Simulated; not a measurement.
`CCCCCCC` + CH₃NH₂ → `CCCCNC` + propane  (substitution at a C–C bond)

Gas-phase electronic energies from the program, PBE0-D4/def2-TZVP geometries. CCSD(T)/CBS adds triple-zeta CCSD(T) − MP2 to the extrapolated MP2 energy (def2 sets, frozen cores). Functionals use def2-TZVPP. B3LYP here is the variant with VWN-RPA as its local correlation; programs differ in this. Each species was taken in one conformer, which may not be the lowest.

`CCCCCCC`:

Z-matrix (Å, degrees):
```
C
C 1 1.520
H 1 1.093 2 111.2
H 1 1.092 2 111.9 3 120.1
H 1 1.094 2 111.0 3 -119.8
C 2 1.523 1 114.1 3 176.7
H 2 1.095 1 109.0 3 54.8
H 2 1.097 1 109.5 3 -60.7
C 6 1.520 2 114.5 1 64.8
H 6 1.098 2 109.2 1 -57.9
H 6 1.096 2 109.0 1 -173.3
C 9 1.519 6 113.1 2 177.1
H 9 1.096 6 110.0 2 -60.8
H 9 1.098 6 109.2 2 55.1
C 12 1.520 9 113.5 6 -179.9
H 12 1.098 9 109.3 6 57.9
H 12 1.098 9 109.4 6 -57.6
C 15 1.519 12 113.1 9 180.0
H 15 1.096 12 109.2 9 -57.7
H 15 1.096 12 109.1 9 57.7
H 18 1.094 15 111.1 12 -59.7
H 18 1.094 15 111.1 12 59.8
H 18 1.092 15 111.7 12 -179.9
```

CH₃NH₂:

Cartesian coordinates in Å:
```
C 0.518 0.004 0.233
N -0.895 0.129 -0.080
H 1.138 -0.441 -0.559
H 0.637 -0.607 1.131
H 0.927 0.990 0.463
H -1.297 -0.777 -0.285
H -1.029 0.701 -0.904
```

`CCCCNC`:

Z-matrix (Å, degrees):
```
C
C 1 1.519
H 1 1.092 2 111.4
H 1 1.095 2 111.3 3 -120.4
H 1 1.092 2 111.1 3 119.6
C 2 1.524 1 113.8 3 65.3
H 2 1.095 1 109.5 3 -173.2
H 2 1.094 1 109.2 3 -56.8
C 6 1.519 2 114.7 1 -60.3
H 6 1.097 2 109.2 1 177.3
H 6 1.096 2 109.7 1 61.6
N 9 1.447 6 111.8 2 -57.6
H 9 1.096 6 109.9 2 61.9
H 9 1.105 6 109.0 2 177.6
C 12 1.444 9 113.1 6 -178.6
H 12 1.013 9 109.4 6 -55.7
H 15 1.092 12 110.0 9 176.7
H 15 1.104 12 114.0 9 54.8
H 15 1.094 12 109.5 9 -65.4
```

`CCC`:

Z-matrix (Å, degrees):
```
C
C 1 1.519
H 1 1.094 2 111.1
H 1 1.094 2 111.1 3 119.5
H 1 1.093 2 111.7 3 -120.3
C 2 1.519 1 112.7 3 -59.7
H 2 1.095 1 109.5 3 178.2
H 2 1.095 1 109.5 3 62.4
H 6 1.094 2 111.0 1 59.7
H 6 1.093 2 111.7 1 -180.0
H 6 1.094 2 111.1 1 -59.7
```

Problem. Is it downhill or uphill in electronic energy at CCSD(T)/CBS, and by how much? (Best estimate.)

Solution. Computed: Uphill: ΔE = +20.9 kJ/mol.

Problem. What do these levels give: PBE-D4, PBE0-D4, B3LYP-D4, ωB97M-V, B2PLYP, r2SCAN, HF/def2-TZVPP, CCSD/def2-TZVPP, HF/def2-QZVPP, MP2/def2-QZVPP, SCS-MP2/def2-QZVPP, MP2/CBS(def2)? (Best estimate.)

Solution. Computed: PBE-D4 14.8, PBE0-D4 16.7, B3LYP-D4 14.2, ωB97M-V 17.0, B2PLYP 16.2, r2SCAN 15.5, HF/def2-TZVPP 16.8, CCSD/def2-TZVPP 18.4, HF/def2-QZVPP 17.3, MP2/def2-QZVPP 20.7, SCS-MP2/def2-QZVPP 19.8, MP2/CBS(def2) 21.7 kJ/mol.

Largest T1 diagnostic among the species: 0.009.

Wall times of runs on species here (7 to 23 atoms): PBE0-D4/def2-TZVPP single point (4 runs), 1.1 to 2.3 s each on 2 to 3 threads, plus one NVIDIA H100 GPU for 2 of the runs; B3LYP-D4/def2-TZVPP single point (4 runs), 1.5 to 4.9 s each on 2 to 3 threads, plus one NVIDIA H100 GPU for 2 of the runs; B97M-V/def2-TZVPP single point (3 runs), 3.6 to 9 s each on 2 to 3 threads, plus one NVIDIA H100 GPU for one of the runs; MP2/def2-QZVPP single point (4 runs), 4.1 to 22 s each on 2 to 3 threads, plus one NVIDIA H100 GPU for 2 of the runs; PBE0-D4/def2-TZVP relaxation (4 runs), 4.4 to 17 s each on 2 to 3 threads, plus one NVIDIA H100 GPU for 2 of the runs; PBE0-D4/def2-TZVP vibrational analysis (2 runs), 25 s to 1.7 min each on 2 threads. The processor was AMD EPYC 7R13 (where recorded). Some hosts and some GPUs were shared, and the program was a development build.
